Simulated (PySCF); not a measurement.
Geometry (Å), atoms numbered from 1 in this order:
```xyz
9

C    -2.308    0.106    0.001
C    -1.155   -0.207   -0.149
C     0.215   -0.535   -0.271
S     1.369    0.619    0.894
O     2.569   -0.258    0.986
O     1.595    1.798    0.020
H    -3.310    0.391    0.126
H     0.602   -0.362   -1.273
H     0.436   -1.546    0.069
```

Total charge -1.

Geometry: GFN2-xTB; GIAO absolute shieldings from PySCF 2.14, gas phase, non-relativistic, averaged over equivalent atoms.

At PBE0/pcSseg-1 (124 basis functions, 15 s wall time on 1 thread of an Arm Neoverse N1, shared host):
```tsv
atoms	σ (ppm)
C2	90.3
C1	117.8
C3	126.6
S4	-43.4
O5	35.9
O6	50.7
H9	29.46
H8	29.98
H7	30.24
```

Q: What do these become at B97-2/def2-SVPD?

A: 
| atoms | σ at B97-2/def2-SVPD | change |
| --- | --- | --- |
| C2 | 110.5 | +20.2 |
| C1 | 136.7 | +18.9 |
| C3 | 136.5 | +9.9 |
| S4 | 73.3 | +116.7 |
| O5 | 64.3 | +28.4 |
| O6 | 87.2 | +36.5 |
| H9 | 29.37 | -0.09 |
| H8 | 30.00 | +0.02 |
| H7 | 30.69 | +0.45 |

The largest change is at S4 (sulfur bonded to C, 2 O). Cost: 157 basis functions, 21 s wall time on 1 thread of an Arm Neoverse N1, shared host. The order of the carbon signals changes between the two levels.
